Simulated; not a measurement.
in.yaml

```yaml
crystal:
  periodic: [false, false, false]
  atoms:
    - {symbol: N, position_ang: [0.000000, 0.000000, 0.000000]}
    - {symbol: P, position_ang: [0.000000, 0.000000, 1.479400]}
basis:
  gaussian: {orbitals: 6-31G}
correlation: {method: sc_nevpt2, electrons: all, active_space: {window: {electrons: 8, orbitals: 5}, states: [{multiplicity: 1, weights: [1, 1]}], root: 1}}
scf: {lower_state_search: full}
output: {forces: true}
```

```sh
$ dft run in.yaml --threads 1 --pin off --events-out ev --progress --plain --max-ram 2393MiB
```

Log:

```
459 factors; integrals over basis functions are off by at most 3.5e-8 eV
mean field evaluation 1: about -10746.5528 eV, gradient 3.4e1 eV
mean field evaluation 2: about -10746.5578 eV, gradient 3.4e1 eV
mean field evaluation 4: about -10749.5736 eV, gradient 1.9e0 eV
mean field evaluation 8: about -10749.6033 eV, gradient 1.9e-4 eV
mean field -10749.60334491 eV, -395.0406365825 hartree, gradient 3.0e-6 eV, S^2 0.000000; 0 other end points of the search recorded, 0 dependent functions left out; unrestricted orbitals would lower it
reference -10749.60334491 eV, -395.0406365825 hartree; 11, 11 occupied and 11, 11 virtual orbitals, 459 factors
state -10750.61266874 eV, -395.0777285492 hartree
state -10745.48203602 eV, -394.8891812744 hartree
state -10750.61266874 eV, -395.0777285492 hartree; corrected -10755.03812224 eV, -395.2403609656 hartree
state -10745.48203602 eV, -394.8891812744 hartree; corrected -10749.52425727 eV, -395.0377301654 hartree
the calculation of the forces begins
Total energy: -10749.52425727 eV, -395.0377301654 hartree
Atom 0 at     0.000000     0.000000     0.000000 Å, force     0.000000     0.000000   -10.150786 eV/Å
Atom 1 at     0.000000     0.000000     1.479400 Å, force    -0.000000    -0.000000    10.150786 eV/Å
Dipole moment:     0.000000    -0.000000     0.289497 e Å
```

Forces (eV/Å):
```
N     0.000   0.000 -10.151
P     0.000   0.000  10.151
```

Ran on 1 thread of Arm Neoverse V1, shared host: 0.66 s wall, 0.07 GiB peak host memory.
